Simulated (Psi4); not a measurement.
**U-r2SCAN/aug-cc-pVDZ run of AlSiH4O (SMILES [AlH][O][SiH3])**

Aim: the vertical ionisation energy of AlSiH4O at U-r2SCAN/aug-cc-pVDZ, from 2 runs. 

The results are computed with Psi4 1.11.

2 further runs of the same task are left out: 2 set aside as unsound or not needed.

### 1 The molecule

The species is AlSiH4O (7 atoms), meant as a doublet with charge 0. SMILES: `[AlH][O][SiH3]`. The shape is that of a PBE0-D4/def2-TZVP optimisation. This is one conformer, not always the lowest.

Bond lengths: Al1–O2 1.689 Å, O2–Si3 1.627 Å, Al1–H4 1.609 Å, Si3–H5 1.487 Å, Si3–H6 1.487 Å, Si3–H7 1.488 Å. Angles: Al1–O2–Si3 169.6°, O2–Al1–H4 116.0°, O2–Si3–H5 110.0°, O2–Si3–H6 110.2°, O2–Si3–H7 110.3°, H5–Si3–H6 108.8°, H5–Si3–H7 108.7°, H6–Si3–H7 108.8°.

### 2 The energy at U-r2SCAN/aug-cc-pVDZ

File run.py:

```python
import psi4

psi4.set_memory('1600 MB')
psi4.set_num_threads(1)
psi4.core.set_output_file('alh4osi.out', False)

m = psi4.geometry("""
0 2
Al    -1.643700    -1.503700    -0.201100
O     -0.403000    -0.368600    -0.047300
Si     0.870900     0.567400     0.335800
H     -2.580100    -1.352800    -1.500200
H      1.204400     1.463600    -0.802700
H      0.554900     1.401200     1.526200
H      2.057800    -0.275200     0.643500
symmetry c1
no_reorient
no_com
""")

options = {'basis': 'aug-cc-pVDZ', 'reference': 'uks', 'puream': True, 'e_convergence': 1e-09, 'd_convergence': 1e-08, 'scf_type': 'pk', 'dft_radial_points': 99, 'dft_spherical_points': 590, 'maxiter': 200}
psi4.set_options(options)

e, wfn = psi4.energy("r2scan", molecule=m, return_wfn=True)
psi4.oeprop(wfn, "WIBERG_LOWDIN_INDICES", "LOWDIN_CHARGES", "DIPOLE")
print(f'total energy {e:.8f} hartree = {e * 27.211386:.5f} eV')
for k, v in sorted(psi4.core.scalar_variables().items()):
    print(f'{k:45s} {v:18.10f}')
```

On the command line:

```
python run.py
```

alh4osi.out:

```text
[...]
  Running in c1 symmetry.
[...]
  Nuclear repulsion =  131.662824239197874
[...]
  Multiplicity = 2
[...]
  Nalpha       = 20
  Nbeta        = 19
[...]
    Number of basis functions: 113
[...]
   @UKS iter   1:  -609.16051019411566   -2.83948e-01   7.68174e-03 DIIS/ADIIS
[...]
   @UKS iter  13:  -609.48774004924076   -5.68434e-12   3.63279e-09 DIIS
[...]
   @S^2 Observed:                7.549675656E-01
[...]
    Orbital Energies [Eh]
    ---------------------
    Alpha Occupied:
       1A    -65.867893     2A    -55.805250     3A    -18.967025
       4A     -5.230865     5A     -4.096334     6A     -3.574828
       7A     -3.571831     8A     -3.571748     9A     -2.638294
      10A     -2.634208    11A     -2.631300    12A     -0.945276
      13A     -0.523690    14A     -0.418181    15A     -0.359838
      16A     -0.358714    17A     -0.334219    18A     -0.286082
      19A     -0.285087    20A     -0.185652
    Alpha Virtual:
      21A     -0.080976    22A     -0.019304    23A      0.019368
      24A      0.024468    25A      0.028131    26A      0.036735
[...]
  @UKS Final Energy:  -609.48774004924076
   => Energetics <=
    Nuclear Repulsion Energy =            131.6628242391978745
    One-Electron Energy =               -1106.2356964808166140
    Two-Electron Energy =                 414.6995883279005284
    DFT Exchange-Correlation Energy =     -49.6144561355225306
    Empirical Dispersion Energy =           0.0000000000000000
    VV10 Nonlocal Energy =                  0.0000000000000000
    Total Energy =                       -609.4877400492407560
[...]
 Multipole Moments:
 ------------------------------------------------------------------------------------
     Multipole            Electronic (a.u.)      Nuclear  (a.u.)        Total (a.u.)
 ------------------------------------------------------------------------------------
 L = 1.  Multiply by 2.5417464519 to convert [e a0] to [Debye]
 Dipole X            :         20.9818909          -21.0940679           -0.1121770
 Dipole Y            :         24.9620721          -25.1645379           -0.2024659
 Dipole Z            :         -2.8717647            2.9768856            0.1051209
 Magnitude           :                                                    0.2542174
[...]
```

Standard output:

```text
total energy -609.48774005 hartree = -16585.00616 eV
CURRENT ENERGY                                   -609.4877400492
CURRENT REFERENCE ENERGY                         -609.4877400492
DD SOLVATION ENERGY                                 0.0000000000
DFT FUNCTIONAL TOTAL ENERGY                      -609.4877400492
DFT TOTAL ENERGY                                 -609.4877400492
DFT VV10 ENERGY                                     0.0000000000
DFT XC ENERGY                                     -49.6144561355
GRID ELECTRONS ALPHA                               19.9999991801
GRID ELECTRONS BETA                                18.9999993710
GRID ELECTRONS TOTAL                               38.9999985510
NUCLEAR REPULSION ENERGY                          131.6628242392
ONE-ELECTRON ENERGY                             -1106.2356964808
PCM POLARIZATION ENERGY                             0.0000000000
PE ENERGY                                           0.0000000000
SCF ITERATION ENERGY                             -609.4877400492
SCF ITERATIONS                                     13.0000000000
SCF TOTAL ENERGY                                 -609.4877400492
TWO-ELECTRON ENERGY                               414.6995883279
XC GRID RADIAL POINTS                              99.0000000000
XC GRID SPHERICAL POINTS                          590.0000000000
XC GRID TOTAL POINTS                           394752.0000000000
```

Run time: 2.1 min. Hardware: 1 thread of Intel Xeon Platinum 8259CL at 2.50GHz (Skylake/Cascade Lake), shared host; peak memory 0.73 GiB.

### 3 The singlet cation: energy and forces at r2SCAN/aug-cc-pVDZ

File calc.dat:

```
memory 1.6 GB

molecule {
  1 1
  Al    -1.643700    -1.503700    -0.201100
  O     -0.403000    -0.368600    -0.047300
  Si     0.870900     0.567400     0.335800
  H     -2.580100    -1.352800    -1.500200
  H      1.204400     1.463600    -0.802700
  H      0.554900     1.401200     1.526200
  H      2.057800    -0.275200     0.643500
  symmetry c1
  no_reorient
  no_com
}

set {
  basis                aug-cc-pVDZ
  puream               true
  e_convergence        1e-09
  d_convergence        1e-08
  scf_type             pk
  dft_radial_points    99
  dft_spherical_points 590
}

E = gradient("r2scan")
print_variables()
```

On the command line:

```
psi4 -n 1 calc.dat calc.out
```

calc.out:

```text
[...]
  Running in c1 symmetry.
[...]
  Nuclear repulsion =  131.662824239197874
[...]
  Multiplicity = 1
[...]
  Nalpha       = 19
  Nbeta        = 19
[...]
    Number of basis functions: 113
[...]
   @RKS iter   1:  -608.88137502409074   -4.81328e-03   7.41156e-03 ADIIS/DIIS
[...]
   @RKS iter  12:  -609.19396869426714   -1.11413e-11   5.26076e-09 DIIS
[...]
    Orbital Energies [Eh]
    ---------------------
    Doubly Occupied:
       1A    -66.026135     2A    -56.104359     3A    -19.191948
       4A     -5.390539     5A     -4.389733     6A     -3.735760
       7A     -3.730668     8A     -3.730473     9A     -2.930547
      10A     -2.928797    11A     -2.922081    12A     -1.160046
      13A     -0.719076    14A     -0.598911    15A     -0.567614
      16A     -0.553729    17A     -0.549252    18A     -0.452127
      19A     -0.448063
[...]
  @RKS Final Energy:  -609.19396869426714
   => Energetics <=
    Nuclear Repulsion Energy =            131.6628242391978745
    One-Electron Energy =               -1097.9094379462515008
    Two-Electron Energy =                 406.3793975410983421
    DFT Exchange-Correlation Energy =     -49.3267525283118289
    Empirical Dispersion Energy =           0.0000000000000000
    VV10 Nonlocal Energy =                  0.0000000000000000
    Total Energy =                       -609.1939686942671415
[...]
 Multipole Moments:
 ------------------------------------------------------------------------------------
     Multipole            Electronic (a.u.)      Nuclear  (a.u.)        Total (a.u.)
 ------------------------------------------------------------------------------------
 L = 1.  Multiply by 2.5417464519 to convert [e a0] to [Debye]
 Dipole X            :         18.4702414          -21.0940679           -2.6238265
 Dipole Y            :         22.3890286          -25.1645379           -2.7755094
 Dipole Z            :         -2.8979065            2.9768856            0.0789791
 Magnitude           :                                                    3.8202297
[...]
  -Total Gradient:
     Atom            X                  Y                   Z
    ------   -----------------  -----------------  -----------------
       1       -0.011304360925    -0.029836048428     0.021331700909
       2        0.055686980812     0.049224704180     0.008869349997
       3       -0.057314155164    -0.039180483162    -0.024165768325
       4        0.002326759935     0.012799313133    -0.012326287854
       5        0.004862849302     0.001853621076     0.005489730662
       6        0.004265076703     0.001298334034    -0.000477227800
       7        0.001493747656     0.003998777853     0.001115245756
[...]
```

It took 2.1 min on 1 thread of Intel Xeon Platinum 8259CL at 2.50GHz (Skylake/Cascade Lake), shared host; peak memory 0.74 GiB.

### 4 Outcome

At U-r2SCAN/aug-cc-pVDZ:

| quantity | value |
| --- | --- |
| doublet AlSiH4O: total energy | -609.48774 Eh |
| doublet AlSiH4O: dipole moment | 0.65 D |
| doublet AlSiH4O: HOMO energy (highest over α and β) | -5.05 eV |
| doublet AlSiH4O: LUMO energy (lowest over α and β) | -2.73 eV |
| doublet AlSiH4O: ⟨S²⟩ | 0.755 |
| singlet cation: total energy | -609.19397 Eh |
| singlet cation: HOMO energy | -12.19 eV |
| singlet cation: LUMO energy | -10.50 eV |
| singlet cation: HOMO–LUMO gap | 1.69 eV |
| singlet cation: largest force on an atom | 3.849 eV/Å |
| vertical ionisation energy (to the singlet cation) | 7.994 eV |

In words: The vertical ionisation energy comes to 7.99 eV (771 kJ/mol). Only the singlet of the ionised species was computed; a triplet could lie lower.
